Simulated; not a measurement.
C2H4FNO can be A, `O=CNCF`, or B, `O/C=N/CF`.

Gas-phase electronic energies from the program, PBE0-D4/def2-TZVP geometries. CCSD(T)/CBS is the MP2 limit (def2-TZVPP, def2-QZVPP) plus CCSD(T) − MP2 in def2-TZVPP, frozen cores. Functionals use def2-TZVPP. B3LYP here is the variant with VWN-RPA as its local correlation; programs differ in this. Each species was taken in one conformer, which may not be the lowest.

(1) Which isomer does CCSD(T)/CBS put lower? Give the gap. (Best estimate.)

(2) Give E(B) − E(A) in kcal/mol with ωB97M-V, CCSD(T)/def2-SVP, CCSD/def2-TZVPP, CCSD(T)/def2-TZVPP, B3LYP-D4, HF/def2-TZVPP, PBE-D4. (Best estimate.)

(3) Does the order hold for the free energy at 298.15 K (harmonic terms from PBE0-D4)? (Best estimate.)

Largest T1 diagnostic: 0.014.

## Answers

(1) The program gave: A, by 10.4 kcal/mol.

(2) The program gave: ωB97M-V 10.9, CCSD(T)/def2-SVP 12.1, CCSD/def2-TZVPP 10.6, CCSD(T)/def2-TZVPP 10.5, B3LYP-D4 11.6, HF/def2-TZVPP 12.0, PBE-D4 11.4. None reverses the order clearly.

(3) The program gave: Yes: G(B) − G(A) = +10.6 kcal/mol, for one conformer each.

At CCSD(T), def2-SVP lies +1.7 kcal/mol from the extrapolated value and def2-TZVPP +0.1 kcal/mol. Leaving LDA and LC-ωPBE aside and taking each functional with its dispersion term where it has one, the values, not all of them listed here, spread over 0.9 kcal/mol, from ωB97M-V to revPBE-D4.

Wall times of runs on species here (9 atoms): revPBE-D4/def2-TZVPP single point (2 runs), 1.9 to 2.3 s each; B3LYP-D4/def2-TZVPP single point (2 runs), 3.5 to 4.1 s each; wB97M-V/def2-TZVPP single point (2 runs), 9 to 12 s each; CCSD(T)/def2-TZVPP single point (2 runs), 1.9 to 2.3 min each. They ran on 2 threads of AMD EPYC 7B13 or Arm Neoverse V1. The hosts were shared, so the times are rough. The program was a development build.
